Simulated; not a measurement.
Reaction: SO2 (sulfur dioxide, SMILES O=S=O) → SO2 (parent SMILES S(=O)=O, triplet)
Each species at its own B3LYP-D3(BJ)/def2-TZVP minimum.

Wanted: adiabatic triplet-singlet gap (0 K, harmonic B3LYP-D3(BJ) zero-point energies), in kcal/mol. Open shells are spin-unrestricted; no spin-orbit coupling. CBS(X,Y): correlation extrapolated as X^-3, Hartree-Fock from the larger set (Q,5: extrapolated as (X+1)exp(-9√X)). A bracket is a step between two methods taken in the basis named. Functionals run without relativity, which enters their misses. Double hybrids freeze cores in their MP2 part. '+ core + X2C': CCSD(T) terms for core correlation (cc-pwCVTZ, 1s frozen past Ne) and scalar relativity (cc-pVTZ-DK). The restricted determinant of O2S (O=S=O, singlet) is unstable towards broken spin symmetry in at least one set run. The UHF reference of O2S (parent SMILES O=S=O, triplet) is spin-contaminated (<S^2> up to 0.09 over the pure value in the sets run). The determinant of O2S (parent SMILES O=S=O, triplet) is a saddle point of the SCF energy; a lower one exists, which strains HF and MP2.

CCSD(T)/CBS(cc-pV(Q+d)Z,cc-pV(5+d)Z) + [CCSDT(Q) - CCSD(T)]/cc-pV(T+d)Z + core + X2C gives 73.5 kcal/mol.

### Question
How far off this value is PBE/def2-TZVPD, in which direction, and which of these levels come nearer: r2SCAN/def2-TZVPD, B3LYP/def2-TZVPD, wB97M-V/def2-TZVPD, B2PLYP/def2-TZVPD, CCSD(T)/CBS(cc-pV(Q+d)Z,cc-pV(5+d)Z) + core + X2C?

### Answer
PBE gives 62.9 kcal/mol, 10.6 kcal/mol below it. Differences of the others: r2SCAN/def2-TZVPD -12.1; B3LYP/def2-TZVPD -8.3; wB97M-V/def2-TZVPD -0.5; B2PLYP/def2-TZVPD -4.4; CCSD(T)/CBS(cc-pV(Q+d)Z,cc-pV(5+d)Z) + core + X2C 0.9 kcal/mol. Nearer than PBE: B3LYP/def2-TZVPD, wB97M-V/def2-TZVPD, B2PLYP/def2-TZVPD, CCSD(T)/CBS(cc-pV(Q+d)Z,cc-pV(5+d)Z) + core + X2C.
